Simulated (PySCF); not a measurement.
A molecule has these computed properties:

mean static polarisability (r2SCAN/def2-TZVPD, PySCF; gas phase, geometry B3LYP-D3(BJ)/def2-SVP): 26.5 bohr³
orbital gap (PBE/def2-TZVPD, PySCF; gas phase, geometry B3LYP-D3(BJ)/def2-SVP): 3.40 eV
mean static polarisability (PBE/def2-TZVPD, PySCF; gas phase, geometry B3LYP-D3(BJ)/def2-SVP): 27.3 bohr³
orbital gap (r2SCAN/def2-TZVPD, PySCF; gas phase, geometry B3LYP-D3(BJ)/def2-SVP): 3.84 eV
highest occupied level (PBE/def2-TZVPD, PySCF; gas phase, geometry B3LYP-D3(BJ)/def2-SVP): -16.41 eV
highest occupied level (r2SCAN/def2-TZVPD, PySCF; gas phase, geometry B3LYP-D3(BJ)/def2-SVP): -16.84 eV

Question: To which candidate do these values belong?
A) FLi (SMILES [Li][F])
B) HO3W+ (SMILES [O]=[W+](=[O])[OH])
C) F2OV+ (SMILES [O]=[V+]([F])[F])
D) C2H4F2 (SMILES CC(F)F)

Answer: C, F2OV+ (SMILES [O]=[V+]([F])[F]). The others differ: C2H4F2 (SMILES CC(F)F) has orbital gap 7.70 eV (PBE/def2-TZVPD, PySCF; gas phase, geometry PBE0-D3(BJ)/def2-SVP) and highest occupied level -7.91 eV (PBE/def2-TZVPD, PySCF; gas phase, geometry PBE0-D3(BJ)/def2-SVP); FLi (SMILES [Li][F]) has highest occupied level -6.10 eV (PBE/def2-TZVPD, PySCF; gas phase, geometry PBE0-D3(BJ)/def2-TZVPD) and highest occupied level -6.36 eV (r2SCAN/def2-TZVPD, PySCF; gas phase, geometry PBE0-D3(BJ)/def2-TZVPD); HO3W+ (SMILES [O]=[W+](=[O])[OH]) has orbital gap 2.50 eV (PBE/def2-TZVPD, PySCF; gas phase, geometry PBE0-D3(BJ)/def2-SVP) and highest occupied level -13.76 eV (PBE/def2-TZVPD, PySCF; gas phase, geometry PBE0-D3(BJ)/def2-SVP).
